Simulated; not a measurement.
fcc Cu, treated with HSE06 (PAW).

An unreconstructed slab of the (110) face, with lattice and positions taken from r²SCAN and not relaxed again under HSE06 (forces up to 0.37 eV/Å remain), has 8 atoms, two equal faces of 9.047 Å² each and an energy of -52991.5921 eV. A bulk cell of 2 atoms with the same orientation and in-plane k mesh has -13248.3282 eV. Energies are extrapolated to zero smearing.

Run with plane-wave cutoff 500 eV, 8×10×1 k mesh (along the axes of the cell as run), Fermi–Dirac smearing 0.1 eV, scalar-relativistic PAW data made under PBE.

Worked out: γ = (E_slab − N E_bulk per atom)/2A = [-52991.5921 − 8 × (-13248.3282/2)]/(2 × 9.047) = 0.0951 eV/Å². With 16.022 J/m² per eV/Å² this is 1.52 J/m², or 0.86 eV per surface cell and face.

Note: exact exchange on metals is sensitive to the k mesh and can open a false gap; the run warned that its exchange threshold was loose for the stress.
